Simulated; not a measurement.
**Strength of the C–H bond: C4H3N → C4H2N + H**

Species: C4H3N `C#CCC#N`, singlet; C4H2N (1-cyano propargyl radical) `C#C[CH]C#N`, doublet; H atom, doublet. 

Shapes, held fixed at every level: PBE0-D4/def2-TZVP. Programs: an electronic-structure code. The zero-point and thermal change to 298 K, harmonic and unscaled (PBE0-D4/def2-TZVP), is -30.0 kJ/mol.

```json
{"level": "HF/def2-SVP", "kind": "Hartree–Fock", "ΔH(298 K) (kJ/mol)": "+236.9", "core time (sum over the molecules)": "–"}
{"level": "HF/def2-TZVPP", "kind": "Hartree–Fock", "ΔH(298 K) (kJ/mol)": "+237.6", "core time (sum over the molecules)": "–"}
{"level": "PBE-D4/def2-TZVPP", "kind": "GGA", "ΔH(298 K) (kJ/mol)": "+313.9", "core time (sum over the molecules)": "14 s"}
{"level": "r2SCAN-D4/def2-TZVPP", "kind": "meta-GGA", "ΔH(298 K) (kJ/mol)": "+310.1", "core time (sum over the molecules)": "17 s"}
{"level": "B3LYP-D4/def2-TZVPP", "kind": "global hybrid", "ΔH(298 K) (kJ/mol)": "+326.6", "core time (sum over the molecules)": "14 s"}
{"level": "BHLYP-D4/def2-TZVPP", "kind": "global hybrid", "ΔH(298 K) (kJ/mol)": "+330.9", "core time (sum over the molecules)": "13 s"}
{"level": "PBE0-D4/def2-TZVPP", "kind": "global hybrid", "ΔH(298 K) (kJ/mol)": "+323.9", "core time (sum over the molecules)": "12 s"}
{"level": "B2PLYP/def2-TZVPP", "kind": "double hybrid", "ΔH(298 K) (kJ/mol)": "+340.2", "core time (sum over the molecules)": "20 s"}
```

B2PLYP/def2-TZVPP gives ΔH(298 K) = +340.2 kJ/mol; the levels span +236.9 to +340.2. The median of the levels is +318.9. Hartree–Fock misses the correlation of the pair that is broken and comes out low. No measured value is set beside it here. Spin contamination: C4H2N (⟨S²⟩ up to 1.11). Open shells run unrestricted unless RO is named. Core time is wall time times threads, on shared x86 and Arm servers, and rough.

Cost: 26 timed runs behind this (inputs of 4 to 11 atoms) needed 0.35 s to 7 min of wall time each (median 2.8 s), on 2 to 4 threads of Arm Neoverse V1 or Intel Xeon Platinum 8488C (where recorded). Of these: PBE-D4/def2-TZVPP single point (3 runs, 7 to 11 atoms), 1.8 to 2.1 s each; PBE0-D4/def2-TZVP vibrational analysis (2 runs, 7 to 8 atoms), 65 to 71 s each. Each time covers all that its run computed. Some hosts were shared, so the times are rough. The program was a development build.
